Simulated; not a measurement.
# [PH2]− (phosphanide) at 6 levels

Wanted: a comparison of 6 runs (B2PLYP/3-21G, BHLYP/3-21G, HSE06/6-31G*, wB97M-V/6-31G*, MP2/6-31G*, UMP2/6-31G*) of [PH2]− (phosphanide). 

The results are computed with an electronic-structure code.

2 further runs of the same task are left out: 2 that didn't finish.

## 1. The molecule

[PH2]− has 3 atoms, charge -1, and is taken as a singlet. As SMILES, `[PH2-]`. The H2–P1 distance was set to 2.018 Å, away from the relaxed value. At this shape a bond of the SMILES string is far longer than usual.

Bond lengths: P1–H3 1.345 Å. A long bond or contact: P1–H2 2.018 Å.

## 2. A single-point energy at B2PLYP/3-21G (run 1)

Contents of input.yaml:

```yaml
crystal:
  periodic: [false, false, false]
  atoms:
    - symbol: P
      position_ang: [0.695579, -0.935462, 0.285009]
    - symbol: H
      position_ang: [0.105590, 0.990220, 0.165130]
    - symbol: H
      position_ang: [-0.407841, -1.338532, -0.370221]
basis:
  gaussian:
    orbitals: 3-21G.json
correlation:
  frozen_orbitals: {H: 0, P: 5}
hamiltonian:
  xc: {name: B2PLYP}
accuracy: high
total_charge: -1
```

The basis set 3-21G is read from a file made from the Basis Set Exchange's data (not shown).

On the command line:

```console
$ dft run input.yaml --threads 1 --pin off --max-ram 2610MiB --events-out events.jsonl --progress --plain --runs-dir runs
```

Output:

```text
Warning: RAYON_NUM_THREADS=1 ignored (pool sized by the plan → 1); use --threads N
Functional definition: B2PLYP
  name "B2PLYP"
  parameter a = 0.53
  parameter c = 0.27
  exchange = (1 - a)*b88_x + a*exact_x
  correlation = (1 - c)*lyp_c + c*(mp2_os + mp2_ss)
319 factors; integrals over basis functions are off by at most 2.2e-9 eV
mean field evaluation 1: about -9266.2842 eV, gradient 7.2e0 eV
mean field evaluation 2: about -9266.2820 eV, gradient 7.2e0 eV
mean field evaluation 4: about -9266.4924 eV, gradient 8.2e-1 eV
mean field evaluation 8: about -9266.4951 eV, gradient 3.8e-3 eV
mean field evaluation 16: about -9266.4951 eV, gradient 1.4e-8 eV
mean field -9266.49511770 eV, -340.5374145196 hartree, gradient 1.7e-8 eV, S^2 0.000000; 0 other end points of the search recorded, 0 dependent functions left out
5 core orbitals not correlated: weight in the atoms' cores, before any rotation towards them, 1.000 or more for the frozen orbitals, at most 0.000 for the correlated occupied ones
reference -9266.49513406 eV, -340.5374151209 hartree; 4, 4 occupied and 8, 8 virtual orbitals, 319 factors
second order -2.19403345 eV of doubles, -0.00000000 eV of singles
Total energy: -9267.08752310 eV, -340.5591850163 hartree
```

Wall time 0.75 s (1 thread of Arm Neoverse V1, shared host).

## 3. The energy at BHLYP/3-21G (run 2)

Contents of in.yaml:

```yaml
crystal:
  periodic: [false, false, false]
  atoms:
    - {symbol: P, position_ang: [0.695579, -0.935462, 0.285009]}
    - {symbol: H, position_ang: [0.105590, 0.990220, 0.165130]}
    - {symbol: H, position_ang: [-0.407841, -1.338532, -0.370221]}
basis:
  gaussian:
    orbitals: 3-21G.json
total_charge: -1
hamiltonian:
  xc: {name: BHLYP}
accuracy: high
```

The basis set 3-21G is read from a file made from the Basis Set Exchange's data (not shown).

On the command line:

```console
$ dft run in.yaml --threads 1 --pin off --max-ram 2610MiB --events-out events.jsonl --progress --plain --runs-dir runs
```

Output:

```text
Warning: RAYON_NUM_THREADS=1 ignored (pool sized by the plan → 1); use --threads N
Functional definition: BHLYP
  name "BHLYP"
  parameter a = 0.5
[... 1 set-up line as earlier in the session ...]
  correlation = lyp_c
319 factors; integrals over basis functions are off by at most 2.2e-9 eV
mean field evaluation 1: about -9271.1921 eV, gradient 7.0e0 eV
mean field evaluation 2: about -9271.3617 eV, gradient 2.8e0 eV
mean field evaluation 4: about -9271.3917 eV, gradient 8.0e-2 eV
mean field evaluation 8: about -9271.3882 eV, gradient 4.6e-4 eV
mean field evaluation 16: about -9271.3882 eV, gradient 2.7e-8 eV
mean field -9271.38821937 eV, -340.7172326892 hartree, gradient 2.7e-8 eV, S^2 0.000000; 0 other end points of the search recorded, 0 dependent functions left out
reference -9271.38823681 eV, -340.7172333301 hartree; 9, 9 occupied and 8, 8 virtual orbitals, 319 factors
Total energy: -9271.38823681 eV, -340.7172333301 hartree
```

Run time: 0.52 s. Hardware: 1 thread of Arm Neoverse V1, shared host.

Runs 3 to 5 aren't shown in full; the table further down has their settings and results.

## 4. The energy at UMP2/6-31G(d) (spherical functions) (run 6)

Changes to in.yaml since step 3:

```diff
@@ -7,7 +7,6 @@
 basis:
-  gaussian:
-    orbitals: 3-21G.json
+  gaussian: {orbitals: 6-31G_st_-spherical.json}
 total_charge: -1
-hamiltonian:
-  xc: {name: BHLYP}
+magnetization: {spin_polarized: true}
+correlation: {method: mp2, frozen_orbitals: {H: 0, P: 5}}
 accuracy: high
```

The basis set 6-31G* is read from a file made from the Basis Set Exchange's data (not shown).

On the command line:

```console
$ dft run in.yaml --threads 1 --pin off --max-ram 2610MiB --events-out events.jsonl --progress --plain --runs-dir runs
```

Output:

```text
Warning: RAYON_NUM_THREADS=1 ignored (pool sized by the plan → 1); use --threads N
Functional definition: HF
  name "HF"
  exchange = exact_x
  correlation = 0
383 factors; integrals over basis functions are off by at most 3.4e-9 eV
mean field evaluation 1: about -9299.7438 eV, gradient 6.9e0 eV
mean field evaluation 2: about -9299.7642 eV, gradient 6.9e0 eV
mean field evaluation 4: about -9300.2848 eV, gradient 5.7e-1 eV
mean field evaluation 8: about -9300.2913 eV, gradient 5.2e-4 eV
mean field evaluation 16: about -9300.2793 eV, gradient 7.0e-1 eV
mean field evaluation 32: about -9300.2830 eV, gradient 2.4e-1 eV
mean field -9300.29383615 eV, -341.7794945130 hartree, gradient 2.3e-8 eV, S^2 0.061921; 5 other end points of the search recorded, 0 dependent functions left out
5 core orbitals not correlated: weight in the atoms' cores, before any rotation towards them, 1.000 or more for the frozen orbitals, at most 0.000 for the correlated occupied ones
reference -9300.29383615 eV, -341.7794945130 hartree; 4, 4 occupied and 13, 13 virtual orbitals, 383 factors
second order -2.78537547 eV of doubles, -0.00000000 eV of singles
Total energy: -9303.07921162 eV, -341.8818551734 hartree
```

It took 0.26 s on 1 thread of Arm Neoverse V1, shared host.

## 5. Overview of the runs

| run | level | frozen core orbitals | energy (Eh) | wall time |
| --- | --- | --- | --- | --- |
| 1 | B2PLYP/3-21G | 5 | -340.559185 | 0.75 s |
| 2 | BHLYP/3-21G | – | -340.717233 | 0.52 s |
| 3 | HSE06/6-31G* (spherical functions) | – | -342.311873 | 0.83 s |
| 4 | wB97M-V/6-31G* (spherical functions) | – | -342.418886 | 6.9 s |
| 5 | MP2/6-31G* (spherical functions) | 5 | -341.883711 | 0.14 s |
| 6 | UMP2/6-31G* (spherical functions) | 5 | -341.881855 | 0.26 s |

## 6. Results

```
                                          quantity          value
                               run 6: total energy  -341.88186 Eh
run 6: correlation energy (5 core orbitals frozen)     -102.4 mEh
          run 6: ⟨S²⟩ of the reference determinant          0.062
```

**Reading.** Totals of different functionals can't be ranked against each other. All runs together took 9.4 s, the longest 6.9 s.
